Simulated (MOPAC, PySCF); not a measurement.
C4H6, SMILES `C1C=CC1`, neutral singlet in the gas phase. 

Cartesian coordinates (Å):
SMILES: C1CCC=1
```xyz
10

C      0.4667    -1.0424     0.0005
C      1.1354     0.1120     0.0523
C     -0.1121     0.9718     0.0138
C     -0.8981    -0.3852    -0.0470
H      0.7716    -2.0811    -0.0061
H      2.1873     0.3627     0.1035
H     -0.2262     1.6071    -0.8673
H     -0.3044     1.5730     0.9052
H     -1.5492    -0.5760     0.8089
H     -1.4710    -0.5419    -0.9636
```
Charge 0, multiplicity 1.

All levels are single points at this geometry (B3LYP-D3(BJ)/def2-TZVP); Pople sets use spherical d functions. Orbital energies aren't observables, and empty levels follow the basis.

```
level                            HOMO (eV)  LUMO (eV)  gap (eV)  dipole (D)  vertical IE, Delta-SCF (eV)
-------------------------------  ---------  ---------  --------  ----------  ---------------------------
B3LYP-D3(BJ)/def2-TZVP in PySCF      -6.94       0.23      7.17        0.15                            –
B3LYP/3-21G in PySCF                 -6.73       0.82      7.55        0.15                            –
B3LYP/6-311+G** in PySCF             -6.96       0.13      7.09        0.20                            –
B3LYP/6-31G* in PySCF                -6.64       0.78      7.42        0.11                         9.28
M06-2X/6-31G* in PySCF               -8.16       1.93     10.09        0.11                            –
SVWN5/6-31G* in PySCF                -5.83      -0.24      5.59        0.20                         9.45
HF/3-21G in PySCF                    -9.53       5.08     14.62        0.08                            –
PM3 in MOPAC                         -9.90       1.08     10.98        0.15                            –
PM6 in MOPAC                         -9.82       1.26     11.08        0.34                            –
```
